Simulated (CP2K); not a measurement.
# Pade/SZV-MOLOPT-SR-GTH (core potential) run of PF3 (phosphorus trifluoride)

Aim: the energy change on altering one bond length of PF3 (phosphorus trifluoride) at Pade/SZV-MOLOPT-SR-GTH (core potential), from 2 runs. 

The calculation is run with CP2K 2026.2.

1 further run of the same task is left out (set aside as unsound or not needed).

## 1. The structure to begin with

PF3: 4 atoms, total charge 0, spin state singlet. As SMILES, `FP(F)F`. Geometry: relaxed at PBE0-D4/def2-TZVP.

Bond lengths: F1–P2 1.572 Å, P2–F3 1.572 Å, P2–F4 1.572 Å. Angles: F1–P2–F3 97.6°, F1–P2–F4 97.6°, F3–P2–F4 97.6°.

## 2. The energy at Pade/SZV-MOLOPT-SR-GTH (core potential)

File molecule.inp:

```
&GLOBAL
    PROJECT_NAME molecule
    RUN_TYPE ENERGY
    PRINT_LEVEL MEDIUM
&END

&FORCE_EVAL
    METHOD Quickstep
    &DFT
        BASIS_SET_FILE_NAME BASIS_MOLOPT
        POTENTIAL_FILE_NAME GTH_POTENTIALS
        CHARGE 0
        MULTIPLICITY 1
        ! Quickstep
        &QS
            METHOD GPW
            EPS_DEFAULT 1.0E-10
        &END
        ! plane-wave cutoff in Ry
        &MGRID
            CUTOFF 400
            REL_CUTOFF 50
            NGRIDS 4
        &END
        &POISSON
            PERIODIC NONE
            POISSON_SOLVER WAVELET
        &END
        ! self-consistent field
        &SCF
            SCF_GUESS ATOMIC
            EPS_SCF 1.0E-06
            MAX_SCF 50
            &OT ON
                MINIMIZER CG
                PRECONDITIONER FULL_ALL
            &END
            &OUTER_SCF
                EPS_SCF 1.0E-06
                MAX_SCF 10
            &END
        &END
        &XC
            &XC_FUNCTIONAL PADE
            &END
        &END
        &PRINT
            &MOMENTS
                PERIODIC F
                REFERENCE COM
                MAX_MOMENT 1
            &END
            &MO_CUBES
                NLUMO 3
                NHOMO -1
                WRITE_CUBE F
            &END
            &HIRSHFELD OFF
            &END
        &END
    &END
    ! atoms, cell and kinds
    &SUBSYS
        ! box in angstrom
        &CELL
            ABC [angstrom] 11.9 11.9 11.9
            PERIODIC NONE
        &END
        &COORD
            UNIT bohr
            F      1.5767875    -1.2532664     1.6525655
            P     -0.5621935     0.5945078     0.7413396
            F     -2.0067002    -1.3161942    -1.0145940
            F      0.9921062     1.9751417    -1.3795001
        &END
        &TOPOLOGY
            &CENTER_COORDINATES
            &END
        &END
        &KIND F
            BASIS_SET SZV-MOLOPT-SR-GTH-q7
            POTENTIAL GTH-PADE-q7
        &END
        &KIND P
            BASIS_SET SZV-MOLOPT-SR-GTH-q5
            POTENTIAL GTH-PADE-q5
        &END
    &END
&END
```

Launch:

```
$ OMP_NUM_THREADS=1 cp2k.psmp -i molecule.inp > molecule.out 2>&1
```

Log:

```text
CP2K| version string:                                       CP2K version 2026.2
[...]
 GLOBAL| Method name                                                        CP2K
[...]
 GLOBAL| Run type                                                         ENERGY
[...]
 DFT| Spin restricted Kohn-Sham (RKS) calculation                            RKS
 DFT| Multiplicity                                                             1
[...]
 DFT| Charge                                                                   0
[...]
 FUNCTIONAL| PADE:
 QS| Method:                                                                 GPW
[...]
 QS| Density cutoff [a.u.]:                                                200.0
[...]
 QS| Relative density cutoff [a.u.]:                                        25.0
[...]
                             - Atoms:                                          4
[...]
                             - Spherical basis functions:                     16
[...]
 Number of electrons:                                                         26
[...]
     1 OT CG       0.15E+00    1.3     0.25069515       -78.3159135308 -7.83E+01
[...]
    23 OT CG       0.58E-01    1.0     0.00000054       -78.9831775734 -6.27E-12
  *** SCF run converged in    23 steps ***
[...]
  Overlap energy of the core charge distribution:               0.00000002617613
  Self energy of the core charge distribution:               -206.16404867407974
  Core Hamiltonian energy:                                     58.99798183538586
  Hartree energy:                                              83.74319245064505
  Exchange-correlation energy:                                -15.56030321149376
  Total energy:                                               -78.98317757336643
[...]
                     Mulliken Population Analysis
 #  Atom  Element  Kind  Atomic population                           Net charge
       1     F        1          7.418031                             -0.418031
       2     P        2          3.745969                              1.254031
       3     F        1          7.417996                             -0.417996
       4     F        1          7.418004                             -0.418004
 # Total charge                             26.000000                  0.000000
[...]
  Dipole moment [Debye]
    X= -0.8074114E+00 Y=  0.8540947E+00 Z=  0.1064893E+01  Total=      1.5859977
[...]
 HOMO - LUMO gap [eV] :    7.310730
 ENERGY| Total FORCE_EVAL ( QS ) energy [hartree]            -78.983177573366433
[...]
```

Run time: 41 s. Hardware: 1 thread of Arm Neoverse V2, shared host; peak memory 0.98 GiB.

## 3. The distorted shape

File run.inp:

```
&GLOBAL
  PROJECT run
  RUN_TYPE ENERGY
  PRINT_LEVEL MEDIUM
&END GLOBAL

&FORCE_EVAL
  METHOD QUICKSTEP
  &DFT
    BASIS_SET_FILE_NAME BASIS_MOLOPT
    POTENTIAL_FILE_NAME GTH_POTENTIALS
    CHARGE 0
    MULTIPLICITY 1
    &QS
      METHOD GPW
      EPS_DEFAULT 1.0E-10
    &END QS
    &MGRID
      CUTOFF 400
      REL_CUTOFF 50
      NGRIDS 4
    &END MGRID
    &POISSON
      PERIODIC NONE
      POISSON_SOLVER WAVELET
    &END POISSON
    &SCF
      SCF_GUESS ATOMIC
      EPS_SCF 1.0E-06
      MAX_SCF 80
      ADDED_MOS 5
      &DIAGONALIZATION
        ALGORITHM STANDARD
      &END DIAGONALIZATION
      &MIXING
        METHOD BROYDEN_MIXING
        ALPHA 0.4
        NBUFFER 8
      &END MIXING
    &END SCF
    &XC
      &XC_FUNCTIONAL PADE
      &END XC_FUNCTIONAL
    &END XC
    &PRINT
      &MOMENTS
        PERIODIC F
        REFERENCE COM
        MAX_MOMENT 1
      &END MOMENTS
      &MO ON
        ENERGIES T
        OCCUPATION_NUMBERS T
        NDIGITS 6
        &EACH
          QS_SCF 0
        &END EACH
        ADD_LAST NUMERIC
      &END MO
      &HIRSHFELD OFF
      &END HIRSHFELD
    &END PRINT
  &END DFT
  &SUBSYS
    &CELL
      ABC [angstrom] 12.2 12.2 12.2
      PERIODIC NONE
    &END CELL
    &COORD
      F      0.423128    -1.028519     1.435680
      P     -0.708772    -0.050719     0.953480
      F     -1.473172    -1.061819     0.024280
      F      0.525000     1.045200    -0.730000
    &END COORD
    &TOPOLOGY
      &CENTER_COORDINATES
      &END CENTER_COORDINATES
    &END TOPOLOGY
    &KIND F
      BASIS_SET SZV-MOLOPT-SR-GTH-q7
      POTENTIAL GTH-PADE-q7
    &END KIND
    &KIND P
      BASIS_SET SZV-MOLOPT-SR-GTH-q5
      POTENTIAL GTH-PADE-q5
    &END KIND
  &END SUBSYS
&END FORCE_EVAL
```

Launch:

```
$ OMP_NUM_THREADS=1 cp2k.psmp run.inp > run.out
```

Log:

```text
CP2K| version string:                                       CP2K version 2026.2
[...]
 GLOBAL| Method name                                                        CP2K
[...]
 GLOBAL| Run type                                                         ENERGY
[...]
 *** WARNING in qs_environment.F:2210 :: More added MOs requested than     ***
 *** available. The full set of unoccupied MOs will be used. Use           ***
 *** 'ADDED_MOS -1' to always use all available MOs and to get rid of this ***
[...]
 DFT| Spin restricted Kohn-Sham (RKS) calculation                            RKS
 DFT| Multiplicity                                                             1
[...]
 DFT| Charge                                                                   0
[...]
 FUNCTIONAL| PADE:
 QS| Method:                                                                 GPW
[...]
 QS| Density cutoff [a.u.]:                                                200.0
[...]
 QS| Relative density cutoff [a.u.]:                                        25.0
[...]
                             - Atoms:                                          4
[...]
                             - Spherical basis functions:                     16
[...]
 Number of electrons:                                                         26
[...]
     1 NoMix/Diag. 0.40E+00    1.5     0.88248172       -79.1020154394 -7.91E+01
[...]
    20 Broy./Diag. 0.40E+00    1.5     0.00000080       -78.9705036670  9.43E-06
  *** SCF run converged in    20 steps ***
[...]
  Overlap energy of the core charge distribution:               0.00000001744675
  Self energy of the core charge distribution:               -206.16404867407974
  Core Hamiltonian energy:                                     58.27802392349214
  Hartree energy:                                              84.26994621584807
  Exchange-correlation energy:                                -15.35442514965735
  Total energy:                                               -78.97050366695014
[...]
                     Mulliken Population Analysis
 #  Atom  Element  Kind  Atomic population                           Net charge
       1     F        1          7.377996                             -0.377996
       2     P        2          3.889012                              1.110988
       3     F        1          7.378031                             -0.378031
       4     F        1          7.354961                             -0.354961
 # Total charge                             26.000000                  0.000000
[...]
  Dipole moment [Debye]
    X= -0.1965338E+01 Y= -0.5086577E+00 Z=  0.2653344E+01  Total=      3.3408858
 ENERGY| Total FORCE_EVAL ( QS ) energy [hartree]            -78.970503666950137
[...]
```

Run time: 30 s. Hardware: 1 thread of Arm Neoverse V2, shared host; peak memory 2.1 GiB.

## 4. Results

Level: Pade/SZV-MOLOPT-SR-GTH (core potential).

| quantity | value |
| --- | --- |
| first shape: total energy | -78.98318 Eh |
| first shape: dipole moment | 1.59 D |
| first shape: HOMO energy | -7.70 eV |
| first shape: LUMO energy | -0.39 eV |
| first shape: HOMO–LUMO gap | 7.31 eV |
| distorted shape: total energy | -78.97050 Eh |
| distorted shape: dipole moment | 3.34 D |
| distorted shape: HOMO energy | -6.54 eV |
| distorted shape: LUMO energy | -4.73 eV |
| distorted shape: HOMO–LUMO gap | 1.82 eV |
| energy change with the P2–F4 bond stretched from 1.572 to 2.357 Å | 0.345 eV |

**Reading.** With the P2–F4 bond stretched from 1.572 to 2.357 Å the energy rises by 0.34 eV (33.3 kJ/mol). The first shape isn't relaxed at this level, so the change isn't measured from a minimum. A restricted reference can't describe the breaking bond well at this length. The minimal basis adds a large error of its own.
